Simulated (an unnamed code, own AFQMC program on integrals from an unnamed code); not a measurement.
**Breaking Al3–N2 in CH₅AlFN, singlet**

| atom | x (Å) | y (Å) | z (Å) |
| --- | --- | --- | --- |
| C | -0.2414 | 0.6727 | -1.0650 |
| N | -0.4855 | -0.2859 | -0.0102 |
| Al | 0.5482 | -0.7388 | 1.3484 |
| F | 2.0282 | 0.0197 | 1.4793 |
| H | -0.9864 | 1.4895 | -1.0789 |
| H | 0.7453 | 1.1408 | -0.9288 |
| H | -0.2429 | 0.2103 | -2.0693 |
| H | -1.3900 | -0.7393 | -0.1031 |
| H | 0.1130 | -1.8154 | 2.4104 |

Products: AlHF (doublet; AlH–F) and CH₄N (doublet; CH3–NH), each relaxed with PBE0/def2-SVP like the molecule; electronic energies without zero-point terms. Determinants: RHF, UHF and UHF in that order.

Basis def2-TZVP. Noble-gas cores (and the filled d shells of Ga–Kr and In–Xe) are frozen. Integrals, coupled cluster, full CI and functionals: unnamed code; the random walks run on the same integrals in our own AFQMC program. The CISD trial takes its coefficients from CCSD amplitudes. Released means that phaseless walkers are propagated on without the constraint, phases kept. Uncertainties: one standard error, sampling alone. The errors of all members are added in quadrature.

No full CI on the walks' own integrals is used here. The released AFQMC energy serves as the reference, which it does only where one determinant dominates, the energy is flat over the last release times and near the phaseless one (40 meV or 2 meV an electron, half that with transition metals). On small molecules, where full CI could be run and the noise was under 10 meV, such values lay within 10 meV of it in 19 cases of 20, a flattering rate, since the rule was set on those same cases; what remains of the bias isn't in the error bar. Each member takes its own surest rung, up to full CI.

The best estimate is CCSD(T) at the basis-set limit (CBS: def2-TZVPP and def2-QZVPP, with their diffuse functions for anions and beside diffuse sets, CCSD(T) itself extrapolated) plus the step from CCSD(T) to AFQMC with the constraint released in def2-TZVP. Rows without CBS are in def2-TZVP; B2PLYP and the wave-function rows carry a basis error of their own. Core correlation and relativity beyond core potentials are missing, and ± holds the sampling alone.

Cautions: CH₅AlFN (singlet): the released value is read at 0.60 1/Eh with a noise of 12 meV, more than in the cases checked (meV from the phaseless value at times in 1/Eh: 0 ± 7 at 0.20, -9 ± 9 at 0.40, -12 ± 12 at 0.60).

```
level  bond energy (kcal/mol)
B3LYP                    97.7
 CCSD                   102.1
 PBE0                    98.6
```

Task: From these cheaper values, estimate the bond energy at the level of the best estimate.

Result: 106.6 ± 0.3 kcal/mol (best estimate, highest rung released AFQMC).

| level | bond energy (kcal/mol) | error against the best estimate (kcal/mol) |
| --- | --- | --- |
| HF | 76.0 | -30.6 ± 0.3 |
| MP2 | 109.8 | 3.1 ± 0.3 |
| CCSD(T) | 104.0 | -2.6 ± 0.3 |
| ph-AFQMC/CISD | 103.8 ± 0.2 | -2.8 ± 0.4 |
| released AFQMC | 103.9 ± 0.3 | -2.7 |
| HF/CBS | 76.0 | -30.6 ± 0.3 |
| MP2/CBS | 113.0 | 6.4 ± 0.3 |
| CCSD(T)/CBS | 106.8 | 0.2 ± 0.3 |
| PBE | 98.0 | -8.7 ± 0.3 |
| r2SCAN | 97.9 | -8.7 ± 0.3 |
| wB97M-V | 106.1 | -0.5 ± 0.3 |
| B2PLYP | 102.1 | -4.5 ± 0.3 |

Correlation beyond CCSD(T) changes it by less than twice the noise. Going to the basis-set limit adds 2.8 kcal/mol at CCSD(T). The perturbative (T) step is worth +1.9 kcal/mol. The functionals spread over 8.3 kcal/mol; wB97M-V comes nearest and B3LYP is 8.9 kcal/mol too low.

Best estimates are given only where the step beyond CCSD(T) is under 0.3 eV and no member's determinant is very poor (T1 over 0.05, or 0.07 for open shells, ⟨S²⟩ too high by 0.3, two states mixed), so the hardest cases are missing from such tables.

The functionals ran in a triple-zeta set and keep a basis error of their own, a few kJ/mol for each bond in atomization energies and more for double hybrids, so close places among them and the extrapolated levels can swap.

Each member of a difference takes its own highest rung, so a best estimate needn't equal the limit plus the step of one row. A walk keeps the symmetry of its determinant, which the program's search chose and which needn't be the lowest solution, so a lower state of the same spin and another symmetry isn't excluded. Released energies are given only where the last usable release times agree within the noise; a slower fall can still hide under it.

Run times on AMD EPYC 7R13 (Zen 3): PBE/def2-TZVP in the unnamed code (2 runs), 1.2 to 6.5 s each on one thread; B3LYP/def2-TZVP in the unnamed code (2 runs), 1.4 to 7.5 s each on one thread; B2PLYP/def2-TZVP in the unnamed code (2 runs), 2.4 to 9.5 s each on one thread; r2SCAN/def2-TZVP in the unnamed code (2 runs), 2.3 to 11 s each on one thread; CCSD(T)/def2-TZVP in the unnamed code (2 runs), 12 to 16 s each on one NVIDIA H100 GPU, with one thread. Each time covers all that its run computed. The hosts and some GPUs were shared, so the times are rough. The unnamed code was a development build.
